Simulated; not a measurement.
Input (B3LYP-D3(BJ)/def2-TZVP):

Input:
```yaml
crystal:
  periodic: [false, false, false]
  atoms:
    - {symbol: C, position_ang: [0.00390376, -0.65880797, 0.91121731]}
    - {symbol: C, position_ang: [-0.00049945, 0.66991332, 0.90826046]}
    - {symbol: C, position_ang: [0.01310914, -0.77313370, -0.58778174]}
    - {symbol: C, position_ang: [0.00680707, 0.77755109, -0.59133250]}
    - {symbol: H, position_ang: [0.00210260, -1.41128900, 1.67898253]}
    - {symbol: H, position_ang: [-0.00725107, 1.42603803, 1.67239097]}
    - {symbol: H, position_ang: [-0.86964152, -1.23631423, -1.02602052]}
    - {symbol: H, position_ang: [0.90547635, -1.22845905, -1.01479185]}
    - {symbol: H, position_ang: [0.89429478, 1.23885002, -1.02190577]}
    - {symbol: H, position_ang: [-0.88101644, 1.23069893, -1.02983641]}
basis:
  gaussian:
    orbitals: def2-TZVP
hamiltonian:
  xc: b3lyp
  dispersion: d3bj
relax: {f_tol: 0.002, max_steps: 150}
```

Output:

```
Functional definition: B3LYP
integrals: 0.06 GiB planned
984 factors; their error is unknown
mean field: 0.67 GiB planned
mean field evaluation 1: about -4235.5922 eV, gradient 6.5e1 eV
mean field evaluation 2: about -4224.9096 eV, gradient 9.2e1 eV
mean field evaluation 4: about -4245.8997 eV, gradient 1.2e0 eV
mean field evaluation 8: about -4245.9034 eV, gradient 2.2e-2 eV
mean field evaluation 16: about -4245.8741 eV, gradient 9.6e-5 eV
mean field -4245.87413569 eV, -156.0329965299 hartree, gradient 9.3e-6 eV, S^2 0.000000; 0 other end points of the search recorded, 0 dependent functions left out
the calculation of the forces begins
reference -4245.87438491 eV, -156.0330056884 hartree; 15, 15 occupied and 145, 145 virtual orbitals, 984 factors
relax step   1: F+E_penalty+E_count = -4246.17335030 eV  Δ(F+E_penalty+E_count) = +0.000e0 eV  max|allowed force component| = 3.489e-1 eV/Å  Δτ_max = 0.0000 Å  (28 SCF iters, accepted)
these checks for a lower state are left out or cut short: starts, cluster_reference, orbital_swaps, neighbouring_geometries, increment
integrals: 0.06 GiB planned
984 factors; their error is unknown
mean field: 0.67 GiB planned
mean field -4245.88721658 eV, -156.0334772436 hartree, gradient 2.3e-5 eV, S^2 0.000000; 0 other end points of the search recorded, 0 dependent functions left out
the calculation of the forces begins
reference -4245.88746653 eV, -156.0334864290 hartree; 15, 15 occupied and 145, 145 virtual orbitals, 984 factors
relax step   2: F+E_penalty+E_count = -4246.18636283 eV  Δ(F+E_penalty+E_count) = -1.301e-2 eV  max|allowed force component| = 1.696e-1 eV/Å  Δτ_max = 0.0148 Å  (30 SCF iters, accepted)
these checks for a lower state are left out or cut short: starts, cluster_reference, orbital_swaps, neighbouring_geometries, increment
integrals: 0.06 GiB planned
984 factors; their error is unknown
mean field: 0.67 GiB planned
mean field evaluation 32: about -4245.8896 eV, gradient 1.8e-5 eV
mean field -4245.88961255 eV, -156.0335652940 hartree, gradient 1.8e-5 eV, S^2 0.000000; 0 other end points of the search recorded, 0 dependent functions left out
the calculation of the forces begins
reference -4245.88986260 eV, -156.0335744829 hartree; 15, 15 occupied and 145, 145 virtual orbitals, 984 factors
relax step   3: F+E_penalty+E_count = -4246.18875418 eV  Δ(F+E_penalty+E_count) = -2.391e-3 eV  max|allowed force component| = 5.443e-2 eV/Å  Δτ_max = 0.0138 Å  (31 SCF iters, accepted)
these checks for a lower state are left out or cut short: starts, cluster_reference, orbital_swaps, neighbouring_geometries, increment
integrals: 0.06 GiB planned
984 factors; their error is unknown
mean field: 0.67 GiB planned
mean field -4245.88967073 eV, -156.0335674319 hartree, gradient 2.1e-5 eV, S^2 0.000000; 0 other end points of the search recorded, 0 dependent functions left out
the calculation of the forces begins
reference -4245.88992076 eV, -156.0335766205 hartree; 15, 15 occupied and 145, 145 virtual orbitals, 984 factors
relax step   4: F+E_penalty+E_count = -4246.18880629 eV  Δ(F+E_penalty+E_count) = -5.210e-5 eV  max|allowed force component| = 6.761e-2 eV/Å  Δτ_max = 0.0018 Å  (31 SCF iters, accepted)
these checks for a lower state are left out or cut short: starts, cluster_reference, orbital_swaps, neighbouring_geometries, increment
integrals: 0.06 GiB planned
984 factors; their error is unknown
mean field: 0.67 GiB planned
mean field -4245.88972138 eV, -156.0335692932 hartree, gradient 1.9e-5 eV, S^2 0.000000; 0 other end points of the search recorded, 0 dependent functions left out
the calculation of the forces begins
reference -4245.88997144 eV, -156.0335784830 hartree; 15, 15 occupied and 145, 145 virtual orbitals, 984 factors
relax step   5: F+E_penalty+E_count = -4246.18885963 eV  Δ(F+E_penalty+E_count) = -5.334e-5 eV  max|allowed force component| = 7.083e-3 eV/Å  Δτ_max = 0.0011 Å  (30 SCF iters, accepted)
these checks for a lower state are left out or cut short: starts, cluster_reference, orbital_swaps, neighbouring_geometries, increment
integrals: 0.06 GiB planned
984 factors; their error is unknown
mean field: 0.67 GiB planned
mean field -4245.88972559 eV, -156.0335694480 hartree, gradient 1.7e-5 eV, S^2 0.000000; 0 other end points of the search recorded, 0 dependent functions left out
the calculation of the forces begins
reference -4245.88997566 eV, -156.0335786378 hartree; 15, 15 occupied and 145, 145 virtual orbitals, 984 factors
relax step   6: F+E_penalty+E_count = -4246.18886243 eV  Δ(F+E_penalty+E_count) = -2.799e-6 eV  max|allowed force component| = 1.398e-3 eV/Å  Δτ_max = 0.0005 Å  (29 SCF iters, accepted)
integrals: 0.06 GiB planned
984 factors; their error is unknown
mean field: 0.67 GiB planned
mean field evaluation 64: about -4245.9145 eV, gradient 1.2e0 eV
mean field -4245.88972559 eV, -156.0335694480 hartree, gradient 1.3e-5 eV, S^2 0.000000; 1 other end points of the search recorded, 0 dependent functions left out
the calculation of the forces begins
reference -4245.88997566 eV, -156.0335786378 hartree; 15, 15 occupied and 145, 145 virtual orbitals, 984 factors
Total energy: -4246.18911249 eV, -156.0445717138 hartree
Atom 0 at     0.004391    -0.661912     0.917668 Å, force    -0.000138    -0.001381     0.000349 eV/Å
Atom 1 at    -0.001088     0.673102     0.914625 Å, force     0.000135     0.001398     0.000306 eV/Å
Atom 2 at     0.013152    -0.782542    -0.592888 Å, force     0.000277     0.000268     0.000230 eV/Å
Atom 3 at     0.006715     0.786912    -0.596465 Å, force    -0.000284    -0.000272     0.000225 eV/Å
Atom 4 at     0.003127    -1.404385     1.705313 Å, force     0.000007    -0.000016    -0.000037 eV/Å
Atom 5 at    -0.008441     1.419126     1.698874 Å, force    -0.000006     0.000001    -0.000023 eV/Å
Atom 6 at    -0.869901    -1.244953    -1.039027 Å, force    -0.000189     0.000099    -0.000223 eV/Å
Atom 7 at     0.904845    -1.237616    -1.029281 Å, force     0.000145     0.000020    -0.000300 eV/Å
Atom 8 at     0.894616     1.247327    -1.034980 Å, force     0.000189    -0.000102    -0.000223 eV/Å
Atom 9 at    -0.880131     1.239987    -1.044655 Å, force    -0.000136    -0.000015    -0.000305 eV/Å
Dipole moment:     0.000168    -0.000069    -0.030609 e Å
```
